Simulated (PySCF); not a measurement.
## Relaxation of quartet C₄⁺

Method: PySCF, UPBE0, basis C def2-TZVP (no relativity, density fitting). A (50,194) grid was used.

A hand-made rhombus start, of D2h symmetry, held to at least that symmetry:

```xyz
4
charge 1 multiplicity 4, angstrom
C     0.0000    0.7500    0.0000
C     0.0000   -0.7500    0.0000
C     1.2990    0.0000    0.0000
C    -1.2990    0.0000    0.0000
```

At each step, columns x, y, z (Å) and Fx, Fy, Fz (eV/Å):

```
step 0  E − E(last) = 108.45 kJ/mol
C    0.000   0.750   0.000   0.000  -2.703   0.000
C    0.000  -0.750   0.000   0.000   2.703   0.000
C    1.299   0.000   0.000  -6.500   0.000   0.000
C   -1.299   0.000   0.000   6.500   0.000   0.000
step 1  E − E(last) = 1.89 kJ/mol
C    0.000   0.739   0.000   0.000   0.564   0.000
C    0.000  -0.739   0.000   0.000  -0.564   0.000
C    1.169   0.000   0.000  -0.674   0.000   0.000
C   -1.169   0.000   0.000   0.674   0.000   0.000
step 2  E − E(last) = 0.32 kJ/mol
C    0.000   0.753   0.000   0.000   0.325   0.000
C    0.000  -0.753   0.000   0.000  -0.325   0.000
C    1.147   0.000   0.000   0.471   0.000   0.000
C   -1.147   0.000   0.000  -0.471   0.000   0.000
step 3  E − E(last) = 0.00 kJ/mol
C    0.000   0.756   0.000   0.000  -0.023   0.000
C    0.000  -0.756   0.000   0.000   0.023   0.000
C    1.153   0.000   0.000  -0.031   0.000   0.000
C   -1.153   0.000   0.000   0.031   0.000   0.000
step 4  E − E(last) = 0.00 kJ/mol
C    0.000   0.755   0.000   0.000  -0.001   0.000
C    0.000  -0.755   0.000   0.000   0.001   0.000
C    1.153   0.000   0.000   0.000   0.000   0.000
C   -1.153   0.000   0.000   0.000   0.000   0.000
```

It ends at D2h with C–C 1.378 Å (×4), C–C 1.511 Å; C–C–C 56.8° (×4), C–C–C 66.5° (×2), C–C–C 113.5° (×2). A frequency run shows a minimum. Other isomers or separated fragments may lie lower.

At this level a doublet minimum of Cs symmetry lies 5 kJ/mol below this structure.

Cost: 3 timed runs behind this (inputs of 4 atoms) took 6.5 to 48 s of wall time each, on 4 threads of Arm Neoverse V1 or Arm Neoverse V2. The hosts were shared with other jobs.
